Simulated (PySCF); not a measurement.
Gas-phase reaction: C₄H₈ (1-butene) → C₂H₂ (acetylene) + 2 CH₃

Computed with PySCF (xtb for GFN2) and rigid-rotor harmonic-oscillator thermochemistry at 1 bar. The comparison is the NASA 1993 polynomial table, which mixes measured and estimated data. S°(298 K) at PBE0/def2-TZVP differs from the NASA 1993 table for C₄H₈ (1-butene) (-15 J/mol/K); whether the harmonic model or the table's entry is off was not settled. † marks an energy on the PBE0/def2-TZVP geometry and frequencies; other levels use their own. MP2 and CCSD(T) freeze the core. 6-31G* has spherical d functions here. Open shells (unrestricted): CH₃ (multiplicity 2); the rest are closed-shell singlets. GFN2 has no spin-polarisation term. B3LYP is the form with VWN-RPA correlation. MP2 isn't extrapolated to the basis-set limit; its ΔH°(298 K) is 534.0 kJ in def2-SVP and 527.0 kJ in def2-TZVPP. CCSD(T) isn't extrapolated to the basis-set limit. The harmonic model lacks anharmonicity and excited electronic states, which grow with temperature; levels with a mode under 35 cm⁻¹ are left out. Internal rotation in C₄H₈ (1-butene) is treated as a harmonic vibration of one conformer, which makes the entropy rough.

| level | ΔH°(298 K), kJ | minus table | ΔG°(1000 K), kJ |
|---|---|---|---|
| table | 522.5 | - | 231.9 |
| B3LYP/6-31G* | 529.3 | 6.8 | 218.6 |
| B3LYP/def2-TZVP† | 489.5 | -33.0 | 182.6 |
| BLYP/def2-TZVP† | 469.5 | -53.0 | 162.6 |
| CCSD(T)/def2-SVP† | 524.7 | 2.2 | 217.8 |
| GFN2-xTB | 672.6 | 150.1 | 365.7 |
| HF/6-31G* | 395.0 | -127.5 | 79.3 |
| M06-2X/def2-TZVP† | 528.9 | 6.4 | 222.0 |
| MP2/def2-TZVPP† | 527.0 | 4.5 | 220.2 |
| PBE/def2-TZVP† | 531.3 | 8.8 | 224.4 |
| PBE0/def2-QZVP† | 531.9 | 9.4 | 225.0 |
| PBE0/def2-SVP† | 565.2 | 42.7 | 258.4 |
